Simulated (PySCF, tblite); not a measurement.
# C₃H₈Si: bond homolysis, EPR parameters

Wanted: bond homolysis, EPR parameters for C₃H₈Si (`C=CC[SiH3]`).

Computed with tblite 0.8.0 and PySCF 2.14.0 and routines of our own; the level stands in each step. Atoms count from 0.

## (1) The starting structure

12 atoms, charge 0, multiplicity 1; geometry from: start built from the parent or by distance geometry.

## (2) Relaxing the molecule with GFN2-xTB

Job settings and geometry (Å):

```
{"job": {"kind": "relax", "xc": "GFN2-xTB", "basis": "xTB"}, "charge": 0, "multiplicity": 1}
C      1.710800    -1.253100     0.380800
C      0.987600    -0.106200     0.529400
C      0.080300     0.450300    -0.476400
Si    -1.727600     0.625500     0.036000
H      2.361800    -1.609300     1.173000
H      1.605500    -1.842400    -0.528300
H      1.128300     0.452200     1.466500
H      0.107700    -0.132300    -1.392300
H      0.438900     1.448300    -0.750900
H     -2.316900    -0.726400     0.360700
H     -2.534300     1.234800    -1.032400
H     -1.839700     1.457100     1.269900
```

Command:

```
OMP_NUM_THREADS=1 python redox_run.py task.json out
```

One launch serves the whole session: the jobs run in the order shown.

The log of the run:

```text
step      E/eV     max force
  0    -331.56232    2.719
  1    -331.63141    1.897
  2    -331.66877    0.300
  3    -331.67462    0.221
  4    -331.67757    0.132
  5    -331.67959    0.129
  6    -331.68127    0.091
  7    -331.68222    0.084
  8    -331.68324    0.078
  9    -331.68411    0.081
 10    -331.68475    0.058
 11    -331.68525    0.053
 12    -331.68581    0.069
 13    -331.68641    0.083
 14    -331.68692    0.068
 15    -331.68730    0.047
 16    -331.68768    0.066
 17    -331.68815    0.069
 18    -331.68863    0.059
 19    -331.68901    0.047
 20    -331.68934    0.062
 21    -331.68974    0.063
 22    -331.69022    0.068
 23    -331.69065    0.055
 24    -331.69096    0.040
 25    -331.69121    0.054
 26    -331.69149    0.058
 27    -331.69179    0.050
 28    -331.69202    0.034
 29    -331.69215    0.029
 30    -331.69225    0.030
 31    -331.69237    0.039
 32    -331.69251    0.030
 33    -331.69263    0.028
 34    -331.69272    0.025
 35    -331.69282    0.040
 36    -331.69295    0.046
 37    -331.69312    0.036
 38    -331.69328    0.033
 39    -331.69342    0.028
 40    -331.69353    0.036
 41    -331.69368    0.041
 42    -331.69388    0.048
 43    -331.69414    0.053
 44    -331.69439    0.050
 45    -331.69462    0.053
 46    -331.69486    0.048
 47    -331.69518    0.060
 48    -331.69557    0.057
 49    -331.69587    0.052
 50    -331.69606    0.035
 51    -331.69621    0.040
 52    -331.69632    0.036
 53    -331.69638    0.020
 54    -331.69641    0.014
 55    -331.69642    0.013
 56    -331.69644    0.013
 57    -331.69646    0.013
 58    -331.69648    0.013
 59    -331.69649    0.006
```

Relaxation path: (not every step is listed)

```csv
step,energy from step 0 (eV),largest force (eV/Å)
0,0.0000,2.7186
1,-0.0691,1.8968
2,-0.1064,0.2997
3,-0.1123,0.2206
4,-0.1153,0.1319
5,-0.1173,0.1292
6,-0.1189,0.0913
7,-0.1199,0.0844
8,-0.1209,0.0777
12,-0.1235,0.0685
16,-0.1254,0.0663
20,-0.1270,0.0622
24,-0.1286,0.0404
28,-0.1297,0.0343
32,-0.1302,0.0299
36,-0.1306,0.0463
40,-0.1312,0.0357
44,-0.1321,0.0496
48,-0.1332,0.0569
52,-0.1340,0.0364
54,-0.1341,0.0139
55,-0.1341,0.0132
56,-0.1341,0.0128
57,-0.1341,0.0130
58,-0.1342,0.0128
59,-0.1342,0.0057
```

Distances of close pairs at the start and the end, largest changes first:

```csv
bond,before (Å),after (Å),change (Å)
Si3–H9,1.510,1.463,-0.047
C0–C1,1.364,1.321,-0.043
Si3–H11,1.492,1.464,-0.028
C2–Si3,1.887,1.911,+0.023
C1–C2,1.464,1.486,+0.022
C1–H6,1.100,1.083,-0.017
C0–H5,1.088,1.078,-0.010
C0–H4,1.085,1.077,-0.009
```

The final coordinates are the input of the step that follows.

## (3) Vibrational analysis with GFN2-xTB

Job settings and geometry (Å):

```
{"job": {"kind": "ir", "xc": "GFN2-xTB", "basis": "xTB"}, "charge": 0, "multiplicity": 1}
C      1.564055    -1.257131     0.419614
C      1.020922    -0.055268     0.495171
C      0.122438     0.536786    -0.530145
Si    -1.691495     0.550203     0.069539
H      2.193432    -1.651026     1.199289
H      1.402967    -1.897378    -0.432671
H      1.200093     0.563277     1.365668
H      0.194789    -0.027980    -1.460510
H      0.433007     1.561833    -0.740778
H     -2.118508    -0.821018     0.346896
H     -2.522756     1.139061    -0.982453
H     -1.796548     1.357270     1.286585
```

The log of the run:

```text
mode    cm-1     km/mol
  1      79.7      0.01
  2     111.7      0.07
  3     227.4      0.08
  4     407.0      3.12
  5     506.5     35.28
  6     531.4     45.07
  7     599.7     17.26
  8     755.4     19.33
  9     773.6     77.98
 10     788.7    181.28
 11     791.6    435.37
 12     804.8    163.31
 13     880.3     11.45
 14     957.2     13.96
 15    1020.9      9.22
 16    1056.6     20.36
 17    1182.3     44.36
 18    1210.7      9.81
 19    1300.8      7.30
 20    1414.9      8.95
 21    1466.4      1.38
 22    1710.9     32.95
 23    2258.5    407.12
 24    2262.7    266.86
 25    2275.6    246.51
 26    2966.2     42.13
 27    2984.7     28.63
 28    3048.1     49.52
 29    3095.9     26.70
 30    3122.4     60.97
ZPE 242.797  H(298)-E 261.990  G(298)-E 166.236 kJ/mol  S 321.16 J/(mol K)
```

The strongest bands and the atoms that carry them (share of the mass-weighted mode):

```csv
cm⁻¹,km/mol,atoms
774,78.0,"H10 42 %, H9 27 %, H11 11 %"
789,181.3,"H11 47 %, H9 43 %"
792,435.4,"H10 33 %, H11 27 %, H9 16 %, Si3 16 %"
805,163.3,"H8 22 %, C2 22 %, H7 19 %, H10 14 %"
2258,407.1,"H10 83 %, H11 13 %"
2263,266.9,"H11 82 %, H10 13 %"
2276,246.5,H9 95 %
3122,61.0,"H4 67 %, H5 22 %"
```

## (4) Optimising the geometry at PBE0-D3(BJ)/def2-SVP

Settings changed since step 3:

```diff
@@ -1,2 +1,2 @@
-{"job": {"kind": "ir", "xc": "GFN2-xTB", "basis": "xTB"}, "charge": 0, "multiplicity": 1}
+{"job": {"xc": "PBE0", "basis": "def2-SVP", "d3": "d3bj", "grid": 1, "kind": "geom"}, "charge": 0, "multiplicity": 1}
 C      1.564055    -1.257131     0.419614
```

The log of the run:

```text
step   0  E = -408.14919857  max force = 0.017549
step   1  E = -408.15166900  max force = 0.002523
step   2  E = -408.15172162  max force = 0.000341
step   3  E = -408.15173678  max force = 0.000406
step   4  E = -408.15174916  max force = 0.000167
optimisation converged
```

It took 15 s on 1 thread of Arm Neoverse V1, shared host.

The steps of the relaxation:

```csv
step,energy from step 0 (eV),largest force component (eV/Å)
0,0.0000,0.9024
1,-0.0672,0.1297
2,-0.0687,0.0175
3,-0.0691,0.0209
4,-0.0694,0.0086
```

Close pairs (by a distance rule), those that changed most:

```csv
bond,before (Å),after (Å),change (Å)
Si3–H10,1.464,1.496,+0.032
Si3–H11,1.464,1.495,+0.031
Si3–H9,1.463,1.494,+0.031
C0–H5,1.078,1.095,+0.017
C0–H4,1.077,1.093,+0.016
C2–Si3,1.911,1.895,-0.015
C1–H6,1.083,1.098,+0.015
C0–C1,1.321,1.335,+0.014
```

The next job starts from the end point, and lists it.

```csv
at the end point,value
point group (found at 0.08 Å tolerance),C1
"rotational constants (GHz, main isotopes)","15.577, 2.753, 2.636"
dipole moment (D),0.52
```

## (5) Single point (C3H8Si): M06-2X/def2-TZVP

Geometry: PBE0-D3(BJ)/def2-SVP.

Job settings and geometry (Å):

```
{"job": {"kind": "sp", "xc": "M06-2X", "basis": "def2-TZVP", "grid": 3}, "charge": 0, "multiplicity": 1}
C      1.601982    -1.248975     0.444164
C      1.038102    -0.039416     0.487194
C      0.114073     0.526808    -0.540062
Si    -1.686226     0.541007     0.052494
H      2.245186    -1.604988     1.252353
H      1.441856    -1.926037    -0.401275
H      1.230072     0.596152     1.361430
H      0.156404    -0.052326    -1.477327
H      0.384960     1.568139    -0.786195
H     -2.164981    -0.856317     0.274579
H     -2.559780     1.199758    -0.967798
H     -1.798628     1.298137     1.337108
```

The log of the run:

```text
coarse grid: 41728 points
cycle   1  E = -408.5373126531  dE =  1.982e-01  |g| = 2.804e-01  |ddm| = 2.316e+00
cycle   2  E = -408.5488360335  dE = -1.152e-02  |g| = 1.991e-01  |ddm| = 3.533e-01
cycle   3  E = -408.5588629799  dE = -1.003e-02  |g| = 3.646e-02  |ddm| = 1.735e-01
cycle   4  E = -408.5592113248  dE = -3.483e-04  |g| = 1.250e-02  |ddm| = 3.752e-02
cycle   5  E = -408.5592431908  dE = -3.187e-05  |g| = 4.447e-03  |ddm| = 9.753e-03
cycle   6  E = -408.5592483739  dE = -5.183e-06  |g| = 9.197e-04  |ddm| = 3.385e-03
final grid: 140000 points
cycle   7  E = -408.5594687313  dE = -7.428e-06  |g| = 1.278e-03  |ddm| = 1.464e-02
cycle   8  E = -408.5594688260  dE = -9.476e-08  |g| = 1.052e-03  |ddm| = 2.057e-03
cycle   9  E = -408.5594690561  dE = -2.301e-07  |g| = 3.227e-04  |ddm| = 7.670e-04
cycle  10  E = -408.5594690819  dE = -2.577e-08  |g| = 6.349e-05  |ddm| = 2.387e-04
cycle  11  E = -408.5594690830  dE = -1.143e-09  |g| = 2.520e-05  |ddm| = 9.050e-05
converged SCF energy = -408.5594690830
```

It took 18 s on 1 thread of Arm Neoverse V1, shared host; peak memory 0.85 GiB.

## (6) Single point (H radical): M06-2X/def2-TZVP

Geometry: atom.

Job settings and geometry (Å):

```
{"job": {"kind": "sp", "xc": "M06-2X", "basis": "def2-TZVP", "grid": 3}, "charge": 0, "multiplicity": 2}
H      0.000000     0.000000     0.000000
```

The log of the run:

```text
coarse grid: 2472 points
cycle   1  E = -0.4933159011  dE = -9.784e-02  |g| = 6.321e-02  |ddm| = 3.884e-01
cycle   2  E = -0.4979412210  dE = -4.625e-03  |g| = 1.231e-02  |ddm| = 1.107e-01
cycle   3  E = -0.4981358863  dE = -1.947e-04  |g| = 2.569e-03  |ddm| = 3.175e-02
cycle   4  E = -0.4981476994  dE = -1.181e-05  |g| = 8.618e-05  |ddm| = 9.436e-03
cycle   5  E = -0.4981477027  dE = -3.280e-09  |g| = 4.679e-06  |ddm| = 6.463e-05
final grid: 9808 points
cycle   6  E = -0.4981477249  dE = -1.254e-11  |g| = 3.318e-07  |ddm| = 3.618e-06
converged SCF energy = -0.4981477249
```

It took 0.08 s on 1 thread of Arm Neoverse V1, shared host.

## (7) Geometry optimisation with GFN2-xTB

This step treats C2H3 radical, labelled `[CH]=C` (the label fixes atoms and charge, not where charge and spin sit).

Job settings and geometry (Å):

```
{"job": {"kind": "relax", "xc": "GFN2-xTB", "basis": "xTB"}, "charge": 0, "multiplicity": 2}
C      1.618200    -1.255100     0.438900
C      1.027400    -0.030800     0.464200
H      2.262600    -1.612600     1.255500
H      1.439400    -1.911400    -0.421900
H      1.226800     0.592300     1.372800
```

The log of the run:

```text
step      E/eV     max force
  0    -153.73338    4.312
  1    -153.91983    2.767
  2    -153.99552    0.735
  3    -154.01431    0.668
  4    -154.03400    0.601
  5    -154.04395    0.612
  6    -154.05993    0.364
  7    -154.06509    0.298
  8    -154.07251    0.344
  9    -154.07842    0.263
 10    -154.08222    0.170
 11    -154.08319    0.067
 12    -154.08342    0.059
 13    -154.08366    0.061
 14    -154.08379    0.037
 15    -154.08382    0.010
 16    -154.08382    0.004
```

Along the way:

```csv
step,energy from step 0 (eV),largest force (eV/Å)
0,0.0000,4.3119
1,-0.1864,2.7668
2,-0.2621,0.7349
3,-0.2809,0.6677
4,-0.3006,0.6009
5,-0.3106,0.6120
6,-0.3265,0.3636
7,-0.3317,0.2979
8,-0.3391,0.3435
9,-0.3450,0.2633
10,-0.3488,0.1703
11,-0.3498,0.0670
12,-0.3500,0.0590
13,-0.3503,0.0610
14,-0.3504,0.0368
15,-0.3504,0.0105
16,-0.3504,0.0041
```

Distances of close pairs at the start and the end, largest changes first:

```csv
bond,before (Å),after (Å),change (Å)
C0–C1,1.360,1.288,-0.072
C1–H4,1.120,1.065,-0.055
C0–H3,1.097,1.082,-0.015
C0–H2,1.100,1.094,-0.006
```

The next job starts from the end point, and lists it.

## (8) Harmonic vibrations with GFN2-xTB

Job settings and geometry (Å):

```
{"job": {"kind": "ir", "xc": "GFN2-xTB", "basis": "xTB"}, "charge": 0, "multiplicity": 2}
C      1.625220    -1.256998     0.456602
C      1.115938    -0.081627     0.588615
H      2.283860    -1.729988     1.191347
H      1.432914    -1.874050    -0.410780
H      1.116510     0.725104     1.283712
```

The log of the run:

```text
mode    cm-1     km/mol
  1     653.0     30.11
  2     735.8      0.01
  3     948.8     48.18
  4     964.8      8.78
  5    1355.9      6.31
  6    1729.7      5.07
  7    2833.7     20.33
  8    3031.2     13.61
  9    3191.9     16.92
ZPE 92.381  H(298)-E 103.163  G(298)-E 33.363 kJ/mol  S 234.11 J/(mol K)
```

Which atoms move in the most intense modes:

```csv
cm⁻¹,km/mol,atoms
653,30.1,"H4 72 %, H2 13 %"
949,48.2,"H3 50 %, H4 26 %, C0 12 %, H2 11 %"
965,8.8,"H2 29 %, H3 26 %, C0 21 %, C1 15 %"
1356,6.3,"H3 51 %, H2 43 %"
1730,5.1,"C0 49 %, C1 45 %"
2834,20.3,H2 93 %
3031,13.6,H3 92 %
3192,16.9,H4 91 %
```

## (9) Geometry optimisation at PBE0-D3(BJ)/def2-SVP

This step treats C2H3 radical, labelled `[CH]=C` (the label fixes atoms and charge, not where charge and spin sit).

Job settings and geometry (Å):

```
{"job": {"xc": "PBE0", "basis": "def2-SVP", "d3": "d3bj", "grid": 1, "kind": "geom"}, "charge": 0, "multiplicity": 2}
C      1.625220    -1.256998     0.456602
C      1.115938    -0.081627     0.588615
H      2.283860    -1.729988     1.191347
H      1.432914    -1.874050    -0.410780
H      1.116510     0.725104     1.283712
```

The log of the run:

```text
step   0  E = -77.74339080  max force = 0.022370
step   1  E = -77.74487372  max force = 0.002218
step   2  E = -77.74488009  max force = 0.000115
optimisation converged
```

Run time: 1.7 s. Hardware: 1 thread of Arm Neoverse V1, shared host.

The steps of the relaxation:

```csv
step,energy from step 0 (eV),largest force component (eV/Å)
0,0.0000,1.1503
1,-0.0404,0.1141
2,-0.0405,0.0059
```

Close pairs (by a distance rule), those that changed most:

```csv
bond,before (Å),after (Å),change (Å)
C1–H4,1.065,1.090,+0.026
C0–C1,1.288,1.311,+0.023
C0–H3,1.082,1.097,+0.016
C0–H2,1.094,1.102,+0.008
```

Final coordinates:

```csv
atom,x (Å),y (Å),z (Å)
C0,1.62762,-1.27315,0.44711
C1,1.10824,-0.07638,0.57730
H2,2.28661,-1.70712,1.21661
H3,1.43220,-1.90001,-0.43223
H4,1.12051,0.73902,1.30121
```

```csv
at the end point,value
point group (found at 0.08 Å tolerance),Cs
"rotational constants (GHz, main isotopes)","231.7, 32.357, 28.393"
dipole moment (D),0.67
⟨S²⟩,0.767
```

## (10) Relaxing the molecule with GFN2-xTB

This step treats CH₅Si radical, labelled `[CH2][SiH3]` (the label fixes atoms and charge, not where charge and spin sit).

Job settings and geometry (Å):

```
{"job": {"kind": "relax", "xc": "GFN2-xTB", "basis": "xTB"}, "charge": 0, "multiplicity": 2}
C      0.130300     0.520700    -0.545300
Si    -1.697000     0.549700     0.029500
H      0.173900    -0.059900    -1.474100
H      0.382500     1.582800    -0.806800
H     -2.168200    -0.860200     0.285900
H     -2.570800     1.198000    -0.976600
H     -1.798200     1.304000     1.326100
```

The log of the run:

```text
step      E/eV     max force
  0    -171.55264    2.825
  1    -171.70500    2.069
  2    -171.88624    0.777
  3    -171.92712    0.747
  4    -171.97814    0.488
  5    -171.99189    0.565
  6    -172.00660    0.491
  7    -172.01395    0.333
  8    -172.01960    0.256
  9    -172.02720    0.291
 10    -172.03667    0.440
 11    -172.04589    0.429
 12    -172.05247    0.219
 13    -172.05451    0.105
 14    -172.05520    0.095
 15    -172.05648    0.148
 16    -172.05765    0.148
 17    -172.05881    0.096
 18    -172.05958    0.105
 19    -172.06006    0.058
 20    -172.06031    0.055
 21    -172.06041    0.022
 22    -172.06044    0.013
 23    -172.06045    0.012
 24    -172.06046    0.012
 25    -172.06046    0.005
```

Step by step:

```csv
step,energy from step 0 (eV),largest force (eV/Å)
0,0.0000,2.8248
1,-0.1524,2.0689
2,-0.3336,0.7767
3,-0.3745,0.7473
4,-0.4255,0.4884
5,-0.4393,0.5655
6,-0.4540,0.4909
7,-0.4613,0.3334
8,-0.4670,0.2564
9,-0.4746,0.2915
10,-0.4840,0.4400
11,-0.4933,0.4294
12,-0.4998,0.2193
13,-0.5019,0.1048
14,-0.5026,0.0951
15,-0.5038,0.1484
16,-0.5050,0.1481
17,-0.5062,0.0959
18,-0.5069,0.1052
19,-0.5074,0.0580
20,-0.5077,0.0548
21,-0.5078,0.0222
22,-0.5078,0.0127
23,-0.5078,0.0116
24,-0.5078,0.0121
25,-0.5078,0.0052
```

Distances of close pairs at the start and the end, largest changes first:

```csv
bond,before (Å),after (Å),change (Å)
C0–Si1,1.916,1.843,-0.072
C0–H3,1.123,1.076,-0.046
Si1–H4,1.509,1.465,-0.044
Si1–H6,1.503,1.466,-0.037
C0–H2,1.096,1.076,-0.020
Si1–H5,1.482,1.472,-0.010
```

The next job starts from the end point, and lists it.

## (11) Infrared spectrum with GFN2-xTB

Job settings and geometry (Å):

```
{"job": {"kind": "ir", "xc": "GFN2-xTB", "basis": "xTB"}, "charge": 0, "multiplicity": 2}
C     -0.076555     0.650707    -0.766660
Si    -1.746893     0.567640     0.008764
H      0.330668    -0.148276    -1.361076
H      0.558339     1.515761    -0.686410
H     -2.111019    -0.832527     0.238661
H     -2.761997     1.173251    -0.868379
H     -1.740053     1.308459     1.273743
```

The log of the run:

```text
mode    cm-1     km/mol
  1      22.8      1.01
  2     480.6      2.27
  3     497.3     39.13
  4     548.7    119.59
  5     738.2     37.38
  6     779.2    184.75
  7     795.2    257.98
  8     805.7    190.10
  9     847.4     95.18
 10    1394.7      0.41
 11    2170.2    299.09
 12    2235.0    350.91
 13    2246.9    217.14
 14    3095.1      6.11
 15    3135.4     30.44
ZPE 118.384  H(298)-E 133.451  G(298)-E 49.708 kJ/mol  S 280.88 J/(mol K)
```

Which atoms move in the most intense modes:

```csv
cm⁻¹,km/mol,atoms
549,119.6,"C0 25 %, H3 20 %, H5 19 %, H2 19 %"
779,184.8,"H4 47 %, H6 45 %"
795,258.0,"H5 36 %, H4 33 %, H6 25 %"
806,190.1,"H5 54 %, H6 24 %, H4 14 %"
847,95.2,"C0 49 %, Si1 35 %"
2170,299.1,H5 93 %
2235,350.9,H6 89 %
2247,217.1,H4 89 %
```

## (12) Relaxing the molecule at PBE0-D3(BJ)/def2-SVP

This step treats CH₅Si radical, labelled `[CH2][SiH3]` (the label fixes atoms and charge, not where charge and spin sit).

Settings changed since step 11:

```diff
@@ -1,2 +1,2 @@
-{"job": {"kind": "ir", "xc": "GFN2-xTB", "basis": "xTB"}, "charge": 0, "multiplicity": 2}
+{"job": {"xc": "PBE0", "basis": "def2-SVP", "d3": "d3bj", "grid": 1, "kind": "geom"}, "charge": 0, "multiplicity": 2}
 C     -0.076555     0.650707    -0.766660
```

The log of the run:

```text
step   0  E = -330.23662945  max force = 0.011638
step   1  E = -330.23812140  max force = 0.002593
step   2  E = -330.23813995  max force = 0.000269
step   3  E = -330.23814038  max force = 0.000064
optimisation converged
```

Wall time 4 s (1 thread of Arm Neoverse V1, shared host).

Along the way:

```csv
step,energy from step 0 (eV),largest force component (eV/Å)
0,0.0000,0.5985
1,-0.0406,0.1333
2,-0.0411,0.0138
3,-0.0411,0.0033
```

Close pairs (by a distance rule), those that changed most:

```csv
bond,before (Å),after (Å),change (Å)
Si1–H4,1.465,1.495,+0.030
Si1–H6,1.466,1.496,+0.030
Si1–H5,1.472,1.501,+0.029
C0–H3,1.076,1.095,+0.019
C0–H2,1.076,1.095,+0.019
C0–Si1,1.843,1.851,+0.007
```

Where it ended (Å):

```
C    -0.0584    0.6507   -0.7619
Si   -1.7421    0.5680    0.0016
H     0.3528   -0.1604   -1.3723
H     0.5820    1.5355   -0.6797
H    -2.1328   -0.8538    0.2481
H    -2.7808    1.1782   -0.8932
H    -1.7677    1.3183    1.2953
```

```csv
at the end point,value
"rotational constants (GHz, main isotopes)","66.128, 11.917, 11.435"
dipole moment (D),0.68
⟨S²⟩,0.754
```

## (13) Single point (C₂H₃ radical): M06-2X/def2-TZVP

Geometry: PBE0-D3(BJ)/def2-SVP.

Job settings and geometry (Å):

```
{"job": {"kind": "sp", "xc": "M06-2X", "basis": "def2-TZVP", "grid": 3}, "charge": 0, "multiplicity": 2}
C      1.627622    -1.273148     0.447112
C      1.108235    -0.076383     0.577304
H      2.286612    -1.707120     1.216609
H      1.432198    -1.900010    -0.432230
H      1.120515     0.739017     1.301211
```

The log of the run:

```text
coarse grid: 17776 points
cycle   1  E = -77.8703120506  dE =  7.304e-02  |g| = 1.442e-01  |ddm| = 1.093e+00
cycle   2  E = -77.8818246770  dE = -1.151e-02  |g| = 9.133e-02  |ddm| = 1.768e-01
cycle   3  E = -77.8862647552  dE = -4.440e-03  |g| = 3.328e-02  |ddm| = 7.795e-02
cycle   4  E = -77.8871529345  dE = -8.882e-04  |g| = 1.822e-02  |ddm| = 4.207e-02
cycle   5  E = -77.8874602695  dE = -3.073e-04  |g| = 6.385e-03  |ddm| = 1.711e-02
cycle   6  E = -77.8875550449  dE = -9.478e-05  |g| = 2.224e-03  |ddm| = 1.440e-02
cycle   7  E = -77.8875741097  dE = -1.906e-05  |g| = 9.594e-04  |ddm| = 6.400e-03
cycle   8  E = -77.8875783896  dE = -4.280e-06  |g| = 3.643e-04  |ddm| = 3.240e-03
final grid: 57664 points
cycle   9  E = -77.8879299028  dE = -3.396e-06  |g| = 4.649e-04  |ddm| = 8.172e-03
cycle  10  E = -77.8879301214  dE = -2.186e-07  |g| = 3.038e-04  |ddm| = 7.237e-04
cycle  11  E = -77.8879301888  dE = -6.738e-08  |g| = 1.894e-04  |ddm| = 2.824e-04
cycle  12  E = -77.8879302398  dE = -5.104e-08  |g| = 6.407e-05  |ddm| = 2.681e-04
cycle  13  E = -77.8879302544  dE = -1.462e-08  |g| = 2.829e-05  |ddm| = 1.773e-04
cycle  14  E = -77.8879302576  dE = -3.170e-09  |g| = 9.817e-06  |ddm| = 9.216e-05
converged SCF energy = -77.8879302576
```

Wall time 4.3 s (1 thread of Arm Neoverse V1, shared host).

## (14) Single point (CH5Si radical): M06-2X/def2-TZVP

Geometry: PBE0-D3(BJ)/def2-SVP.

Job settings and geometry (Å):

```
{"job": {"kind": "sp", "xc": "M06-2X", "basis": "def2-TZVP", "grid": 3}, "charge": 0, "multiplicity": 2}
C     -0.058363     0.650653    -0.761908
Si    -1.742133     0.568049     0.001627
H      0.352818    -0.160393    -1.372320
H      0.582040     1.535475    -0.679666
H     -2.132812    -0.853776     0.248128
H     -2.780833     1.178201    -0.893157
H     -1.767660     1.318339     1.295264
```

The log of the run:

```text
coarse grid: 23952 points
cycle   1  E = -330.4947019572  dE = -2.030e-01  |g| = 1.155e-01  |ddm| = 1.211e+00
cycle   2  E = -330.5039979331  dE = -9.296e-03  |g| = 5.759e-02  |ddm| = 1.409e-01
cycle   3  E = -330.5057374205  dE = -1.739e-03  |g| = 2.456e-02  |ddm| = 5.690e-02
cycle   4  E = -330.5061873689  dE = -4.499e-04  |g| = 5.906e-03  |ddm| = 2.220e-02
cycle   5  E = -330.5062218556  dE = -3.449e-05  |g| = 2.076e-03  |ddm| = 7.300e-03
cycle   6  E = -330.5062278925  dE = -6.037e-06  |g| = 4.849e-04  |ddm| = 3.645e-03
final grid: 82344 points
cycle   7  E = -330.5059372856  dE = -5.740e-06  |g| = 1.082e-03  |ddm| = 3.698e-03
cycle   8  E = -330.5059376388  dE = -3.532e-07  |g| = 5.470e-04  |ddm| = 9.663e-04
cycle   9  E = -330.5059377502  dE = -1.114e-07  |g| = 1.421e-04  |ddm| = 3.794e-04
cycle  10  E = -330.5059377696  dE = -1.934e-08  |g| = 7.232e-05  |ddm| = 1.752e-04
cycle  11  E = -330.5059377747  dE = -5.155e-09  |g| = 1.360e-05  |ddm| = 9.161e-05
converged SCF energy = -330.5059377747
```

Wall time 6.4 s (1 thread of Arm Neoverse V1, shared host).

[end of part 1 of 4]
